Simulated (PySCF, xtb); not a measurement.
Homolysis of single bonds, series B Cl-CH3. All species are isolated molecules in the gas phase. Strings in code marks are SMILES.

Quantity: homolytic bond dissociation enthalpy at 298 K (no spin–orbit term), in kcal/mol. Thermal and zero-point terms are GFN2-xTB rigid-rotor harmonic values (xtb).

A: Cl–B bond of `ClB(Cl)Cl`, giving `Cl[B]Cl` and `[Cl]`
B: B–Cl bond of `CB(Cl)Cl`, giving `C[B]Cl` and `[Cl]`
C: C–B bond of `CB(Cl)Cl`, giving `Cl[B]Cl` and `[CH3]`
D: C–B bond of `CB(C)Cl`, giving `C[B]Cl` and `[CH3]`

Q: Put the candidates in order of homolytic bond dissociation enthalpy at 298 K (no spin–orbit term), lowest first, for ωB97X-D3(BJ)/def2-TZVP (PySCF).

A: D (105.7 kcal/mol), C (107.2 kcal/mol), A (120.7 kcal/mol), B (123.4 kcal/mol)
